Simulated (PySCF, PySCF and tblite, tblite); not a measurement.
# C₄H₇NO: a path driven as rotation about a bond, and NMR exchange, part 2 of 2

PySCF and tblite. Atoms count from 0.

## (8) Shieldings, saddle of leg 1: PBE0/pcSseg-1

What the job is given:

```
{"job": {"kind": "nmr", "xc": "PBE0", "basis": "pcSseg-1", "pop": false}, "charge": 0, "multiplicity": 1}
C      2.445791     0.672037     0.154290
C      1.412368    -0.114420    -0.120550
C      0.106262     0.072845     0.537889
O     -0.131212     0.921463     1.360263
N     -0.872317    -0.875266     0.076575
C     -2.027531    -0.212837    -0.524886
H      3.405962     0.553942    -0.318575
H      2.344024     1.467737     0.875318
H      1.461865    -0.922681    -0.833857
H     -1.195049    -1.409015     0.881770
H     -2.756562    -0.972178    -0.799689
H     -1.693568     0.297983    -1.427972
H     -2.500033     0.520387     0.139424
```

Log:

```text
coarse grid: 10832 points
cycle   1  E = -286.0375165197  dE =  8.220e-01  |g| = 8.006e-01  |ddm| = 3.156e+00
cycle   2  E = -285.6659845124  dE =  3.715e-01  |g| = 1.603e+00  |ddm| = 2.051e+00
cycle   3  E = -286.1585067104  dE = -4.925e-01  |g| = 1.840e-01  |ddm| = 1.580e+00
cycle   4  E = -286.1656115483  dE = -7.105e-03  |g| = 6.264e-02  |ddm| = 2.000e-01
cycle   5  E = -286.1663714404  dE = -7.599e-04  |g| = 1.619e-02  |ddm| = 5.165e-02
cycle   6  E = -286.1664238697  dE = -5.243e-05  |g| = 4.948e-03  |ddm| = 1.475e-02
cycle   7  E = -286.1664288125  dE = -4.943e-06  |g| = 1.889e-03  |ddm| = 4.851e-03
final grid: 104640 points
cycle   8  E = -286.2109288665  dE = -2.602e-06  |g| = 1.404e-02  |ddm| = 2.675e-02
cycle   9  E = -286.2108236975  dE =  1.052e-04  |g| = 2.731e-02  |ddm| = 3.019e-02
cycle  10  E = -286.2109678468  dE = -1.441e-04  |g| = 2.385e-03  |ddm| = 2.109e-02
cycle  11  E = -286.2109690236  dE = -1.177e-06  |g| = 3.652e-04  |ddm| = 1.699e-03
cycle  12  E = -286.2109690524  dE = -2.873e-08  |g| = 1.667e-04  |ddm| = 4.215e-04
cycle  13  E = -286.2109690591  dE = -6.764e-09  |g| = 3.048e-05  |ddm| = 1.469e-04
cycle  14  E = -286.2109690593  dE = -2.080e-10  |g| = 8.172e-06  |ddm| = 3.193e-05
converged SCF energy = -286.2109690593

GIAO shielding tensors (ppm)
atom      isotropic    diamagn.    paramagn.     s11        s22        s33       span
  0 C       42.399     253.424    -211.025    -82.677     34.896    174.978    257.654
  1 C       43.313     255.787    -212.474    -68.560     64.731    133.768    202.328
  2 C       -6.513     248.255    -254.768   -104.632      3.031     82.063    186.695
  3 O     -243.315     403.099    -646.414   -674.976   -415.995    361.027   1036.003
  4 N      182.236     323.480    -141.244    137.241    161.236    248.231    110.990
  5 C      151.506     244.749     -93.242    125.098    145.924    183.498     58.400
  6 H       25.376      28.342      -2.966     22.557     25.382     28.188      5.630
  7 H       24.588      30.605      -6.018     21.218     24.177     28.368      7.150
  8 H       24.850      31.876      -7.026     21.780     23.346     29.423      7.643
  9 H       30.440      33.066      -2.626     24.348     28.960     38.013     13.665
 10 H       29.116      28.280       0.836     25.352     27.049     34.948      9.596
 11 H       29.309      29.840      -0.531     25.041     28.037     34.850      9.808
 12 H       28.676      29.203      -0.527     23.966     27.470     34.592     10.627
```

Run time: 8 s. Hardware: 1 thread of Intel Xeon 6975P-C, shared host; peak memory 0.67 GiB.

This run: HOMO -6.97 eV, LUMO -1.85 eV; dipole 1.48 D.

## (9) Shieldings, end: PBE0/pcSseg-1

What the job is given:

```
{"job": {"kind": "nmr", "xc": "PBE0", "basis": "pcSseg-1", "pop": false}, "charge": 0, "multiplicity": 1}
C      2.357537     0.439219     0.015568
C      1.078802     0.181651    -0.215426
C      0.115908     0.103664     0.910566
O      0.439923     0.266938     2.073258
N     -1.177320    -0.163034     0.595438
C     -1.756109    -0.385513    -0.706950
H      3.088572     0.504762    -0.772194
H      2.698812     0.591991     1.026521
H      0.705330     0.023523    -1.214880
H     -1.793480    -0.205797     1.393688
H     -1.308058    -1.253714    -1.197636
H     -1.631426     0.488639    -1.351640
H     -2.820835    -0.572681    -0.589867
```

Log:

```text
coarse grid: 10832 points
cycle   1  E = -286.0483381745  dE =  9.065e-01  |g| = 8.390e-01  |ddm| = 3.161e+00
cycle   2  E = -285.5031442954  dE =  5.452e-01  |g| = 1.834e+00  |ddm| = 2.855e+00
cycle   3  E = -286.1832560003  dE = -6.801e-01  |g| = 1.932e-01  |ddm| = 2.264e+00
cycle   4  E = -286.1907972626  dE = -7.541e-03  |g| = 7.973e-02  |ddm| = 1.954e-01
cycle   5  E = -286.1920419770  dE = -1.245e-03  |g| = 2.226e-02  |ddm| = 5.680e-02
cycle   6  E = -286.1921484658  dE = -1.065e-04  |g| = 5.511e-03  |ddm| = 1.832e-02
cycle   7  E = -286.1921545972  dE = -6.131e-06  |g| = 1.371e-03  |ddm| = 4.236e-03
final grid: 104640 points
cycle   8  E = -286.2370036888  dE = -1.855e-05  |g| = 1.298e-02  |ddm| = 2.995e-02
cycle   9  E = -286.2369126732  dE =  9.102e-05  |g| = 2.535e-02  |ddm| = 2.974e-02
cycle  10  E = -286.2370370536  dE = -1.244e-04  |g| = 2.535e-03  |ddm| = 2.153e-02
cycle  11  E = -286.2370384285  dE = -1.375e-06  |g| = 3.130e-04  |ddm| = 1.895e-03
cycle  12  E = -286.2370384444  dE = -1.590e-08  |g| = 1.927e-04  |ddm| = 4.182e-04
cycle  13  E = -286.2370384537  dE = -9.295e-09  |g| = 3.816e-05  |ddm| = 1.759e-04
cycle  14  E = -286.2370384540  dE = -3.193e-10  |g| = 1.199e-05  |ddm| = 4.063e-05
converged SCF energy = -286.2370384540

GIAO shielding tensors (ppm)
atom      isotropic    diamagn.    paramagn.     s11        s22        s33       span
  0 C       47.580     252.222    -204.642    -75.446     40.858    177.326    252.772
  1 C       56.859     259.457    -202.598    -63.765     72.538    161.804    225.569
  2 C       19.896     244.364    -224.468    -66.428     32.163     93.952    160.381
  3 O      -55.298     400.829    -456.127   -310.002   -189.512    333.621    643.623
  4 N      153.997     327.957    -173.960     62.963    148.736    250.292    187.328
  5 C      156.979     245.264     -88.285    138.000    148.653    184.284     46.284
  6 H       25.544      29.033      -3.489     22.664     25.402     28.565      5.901
  7 H       24.684      30.155      -5.471     21.662     23.714     28.677      7.016
  8 H       25.281      34.078      -8.797     21.994     23.189     30.660      8.666
  9 H       27.292      33.353      -6.062     21.115     26.545     34.215     13.101
 10 H       28.521      29.676      -1.155     24.514     26.680     34.369      9.856
 11 H       28.522      29.670      -1.149     24.512     26.678     34.376      9.864
 12 H       28.938      27.937       1.000     24.687     27.286     34.840     10.153
```

It took 8.3 s on 1 thread of Intel Xeon 6975P-C, shared host; peak memory 0.67 GiB.

Key values: HOMO -7.21 eV, LUMO -1.06 eV; dipole 3.89 D.

## (10) Single-point energy: PBE0/pcSseg-1

What the job is given:

```
{"job": {"kind": "sp", "xc": "PBE0", "basis": "pcSseg-1", "pop": false}, "charge": 0, "multiplicity": 1}
C      2.480678     0.688233     0.209412
C      1.458462    -0.053867    -0.194915
C      0.123094     0.061531     0.447836
O     -0.147442     0.916241     1.247140
N     -0.857257    -0.909758     0.060473
C     -0.483655    -2.280812     0.365204
H      3.454309     0.635957    -0.248326
H      2.354253     1.377371     1.028801
H      1.554996    -0.754373    -1.013268
H     -1.068488    -0.808367    -0.927956
H     -1.310792    -2.929861     0.083715
H     -0.331890    -2.359642     1.441041
H      0.427261    -2.629212    -0.141637
```

Log:

```text
coarse grid: 10832 points
cycle   1  E = -286.0233135585  dE =  8.462e-01  |g| = 8.210e-01  |ddm| = 3.150e+00
cycle   2  E = -285.6132011627  dE =  4.101e-01  |g| = 1.670e+00  |ddm| = 2.291e+00
cycle   3  E = -286.1539098820  dE = -5.407e-01  |g| = 1.751e-01  |ddm| = 1.756e+00
cycle   4  E = -286.1602454438  dE = -6.336e-03  |g| = 6.537e-02  |ddm| = 1.923e-01
cycle   5  E = -286.1610906092  dE = -8.452e-04  |g| = 1.573e-02  |ddm| = 5.527e-02
cycle   6  E = -286.1611391891  dE = -4.858e-05  |g| = 4.988e-03  |ddm| = 1.531e-02
cycle   7  E = -286.1611441287  dE = -4.940e-06  |g| = 1.711e-03  |ddm| = 4.526e-03
final grid: 104640 points
cycle   8  E = -286.2056349987  dE = -5.144e-06  |g| = 1.415e-02  |ddm| = 2.697e-02
cycle   9  E = -286.2055293685  dE =  1.056e-04  |g| = 2.753e-02  |ddm| = 3.051e-02
cycle  10  E = -286.2056741640  dE = -1.448e-04  |g| = 2.387e-03  |ddm| = 2.143e-02
cycle  11  E = -286.2056753603  dE = -1.196e-06  |g| = 3.447e-04  |ddm| = 1.714e-03
cycle  12  E = -286.2056753842  dE = -2.391e-08  |g| = 1.718e-04  |ddm| = 4.079e-04
cycle  13  E = -286.2056753915  dE = -7.296e-09  |g| = 3.108e-05  |ddm| = 1.532e-04
cycle  14  E = -286.2056753918  dE = -2.193e-10  |g| = 8.542e-06  |ddm| = 3.409e-05
converged SCF energy = -286.2056753918
```

It took 4.1 s on 1 thread of Intel Xeon 6975P-C, shared host; peak memory 0.55 GiB.

This run: HOMO -7.03 eV, LUMO -1.75 eV; dipole 3.80 D.

## (11) The path in numbers

What the job is given:

```
{"job": {"smiles": "C=CC(=O)NC", "charge": 0, "mult": 1, "motion": "rotation", "what": "amide", "atoms": [2, 4], "drives": [{"terms": [["t", [1, 2, 4, 5], 0.25], ["t", [1, 2, 4, 9], 0.25], ["t", [3, 2, 4, 5], 0.25], ["t", [3, 2, 4, 9], 0.25]], "by": 180, "n": 12}], "flip": [2, 4], "study": "path", "level": {"kind": "nmr", "xc": "PBE0", "basis": "pcSseg-1"}, "fields": [80, 270, 700], "first": 4, "seed": 587, "kind": "path"}, "charge": 0, "multiplicity": 1}
C      2.545874     0.542006     0.255187
C      1.480744    -0.234005     0.128197
C      0.119182     0.351268     0.022396
O     -0.101338     1.546405     0.043996
N     -0.866807    -0.573211    -0.102089
C     -2.256458    -0.211548    -0.219275
H      3.545984     0.151385     0.334228
H      2.424440     1.612637     0.282374
H      1.559665    -1.312364     0.096978
H     -0.635733    -1.553326    -0.115222
H     -2.672260    -0.565001    -1.165271
H     -2.309843     0.875590    -0.184570
H     -2.837837    -0.629349     0.605342
```

Log:

```text
stationary points (kcal/mol above the start)
  n  kind          group   xTB      DFT    lowest mode
  0  minimum      Cs       0.00     0.00      69.4
  1  saddle       C1      16.64    19.94    -199.7
  2  saddle       C1      19.77    23.10    -196.6
  3  minimum      Cs       1.68     3.48      37.1

GFN2-xTB energies: T/K, barrier G, reaction G (kcal/mol), k forward, k back (1/s)
 150.00    16.46     1.68   6.58e-12   1.82e-09
 200.00    16.55     1.64   6.89e-06   0.000431
 250.00    16.66     1.62     0.0284      0.735
 298.15    16.79     1.59       6.18       90.8
 350.00    16.94     1.57        390   3.73e+03
 400.00    17.10     1.55   7.72e+03   5.44e+04
 500.00    17.46     1.52   5.13e+05   2.37e+06

PBE0/pcSseg-1 + D3(BJ) energies: T/K, barrier G, reaction G (kcal/mol), k forward, k back (1/s)
 150.00    19.76     3.48   1.02e-16    1.2e-11
 200.00    19.85     3.45    1.7e-09   9.95e-06
 250.00    19.96     3.42   3.69e-05      0.036
 298.15    20.09     3.40     0.0235       7.24
 350.00    20.24     3.37       3.38        432
 400.00    20.41     3.36        121   8.25e+03
 500.00    20.76     3.32   1.85e+04   5.24e+05
```

Barriers by level (kcal/mol; entropies in cal/(mol K)). Zero-point and thermal terms come from xTB in every row. ΔG‡ leaves symmetry out; the rate counts equivalent paths (a factor of 2) and all 2 saddles; effective ΔG‡, where given, is the barrier that would give that rate by Eyring's equation alone:

```csv
level,ΔE‡,with zero-point,ΔH‡,ΔS‡,ΔG‡ (298 K),ΔE of reaction,k at 298 K (1/s),effective ΔG‡
GFN2-xTB,16.64,16.35,15.86,-3.1,16.79,1.68,6.2,16.37
PBE0/pcSseg-1 + D3(BJ),19.94,19.65,19.16,-3.1,20.09,3.48,0.024,19.68
```

Sites that the driver pairs across this motion, and where their lines would merge (no couplings; faster rotations, inversion at nitrogen or exchange between molecules can average them sooner):

```csv
nucleus,sites: shielding (ppm),proton frequency (MHz),spread (Hz),coalescence (K),lines at 298 K
¹⁷O,O3: -27.8; O3 (end): -55.3,700,2608,not given,–
¹³C,C1: 49.9; C1 (end): 56.9,700,1220,not given,–
¹⁵N,N4: 144.0; N4 (end): 154.0,700,711,not given,–
¹³C,C5: 160.5; C5 (end): 157.0,700,628,not given,–
¹H,H8: 25.86; H8 (end): 25.28,700,402,not given,–
¹³C,C0: 49.8; C0 (end): 47.6,700,399,not given,–
¹³C,C2: 21.8; C2 (end): 19.9,700,334,not given,–
¹H,"H10, H11, H12: 28.49; H10, H11, H12 (end): 28.66",700,120,not given,–
```

A dash: the driver gave no coalescence for this row (it judged the minor form too scarce).

Rows that set an atom against itself at the end compare its shielding in the two forms.

Lines of quadrupolar nuclei are broad, so their coalescence could hardly be seen.

## (12) Results

This closing draws on all 2 parts.

```
                        quantity                               value
barrier (PBE0/pcSseg-1 + D3(BJ))  ΔE‡ 19.9, ΔG‡(298 K) 20.1 kcal/mol
              barrier (GFN2-xTB)                   ΔE‡ 16.6 kcal/mol
                   rate at 298 K                           0.024 s⁻¹
                 end of the path         3.5 kcal/mol from the start
```

DFT puts the top 19.9 kcal/mol above the start (xTB: 16.6); the rate from the DFT barrier is 0.024 s⁻¹ at 298 K. An error of 1.4 kcal/mol changes that rate tenfold.
